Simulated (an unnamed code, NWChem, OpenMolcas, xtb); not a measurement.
**Relative energies of C3H7F isomers**

2 of its isomers, all singlets with charge 0: A = 1-fluoropropane `CCCF`; B = 2-fluoropropane `CC(C)F`.

Shapes, held fixed at every level: PBE0-D4/def2-TZVP. Flexible molecules stand in one conformer, not always the lowest. Programs: unnamed code, NWChem 7.3.0, OpenMolcas 26.06, xtb 6.7.1. A level may come from different programs for different species; with the same settings they agree closely.

Electronic energies in kJ/mol, without zero-point or thermal terms.

Q: Which isomer should be the most stable, and roughly by how much?

A: B < A in rising energy, over a span of 17 kJ/mol, by PBE0/def2-SVP. All levels agree on that. The B − A difference spans -18.5 to -8.6 kJ/mol over the levels. 

```tsv
level	kind	B − A
GFN0-xTB	semi-empirical	-11.8
HF/STO-3G	Hartree–Fock	-8.6
HF/3-21G	Hartree–Fock	-17.3
HF/def2-SVP	Hartree–Fock	-15.4
B3LYP/6-31G* (Cartesian functions)	global hybrid	-18.5
PBE0/def2-SVP	global hybrid	-16.9
```
